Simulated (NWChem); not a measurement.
Molecule: phenol (C$_{6}$H$_{6}$O); SMILES Oc1ccccc1

```xyz
13

O     -0.0645    -2.2967     0.0000
C     -0.0088    -0.9477     0.0000
C     -1.2185    -0.2438     0.0000
C     -1.2100     1.1470     0.0000
C     -0.0064     1.8549     0.0000
C      1.1955     1.1504     0.0000
C      1.1999    -0.2435     0.0000
H      0.8308    -2.6511     0.0000
H     -2.1524    -0.8095     0.0000
H     -2.1605     1.6867     0.0000
H     -0.0069     2.9469     0.0000
H      2.1472     1.6880     0.0000
H      2.1477    -0.7918     0.0000
```
Atoms are numbered in this order, from 1.

Results from NWChem. Pople sets run with spherical d functions. Medium grid unless said otherwise, to which SCAN and Minnesota functionals are sensitive. Structure relaxed at the PBE0/def2-SVP level.

Problem. Order these by “highest occupied level (eV)”, lowest first: LRC-wPBEh/6-31G*; HCTH/407/6-31G*; TPSSh/6-31G*; B3LYP/6-31G*.

Solution. LRC-wPBEh/6-31G* (-7.99), B3LYP/6-31G* (-5.92), TPSSh/6-31G* (-5.55), HCTH/407/6-31G* (-5.25)
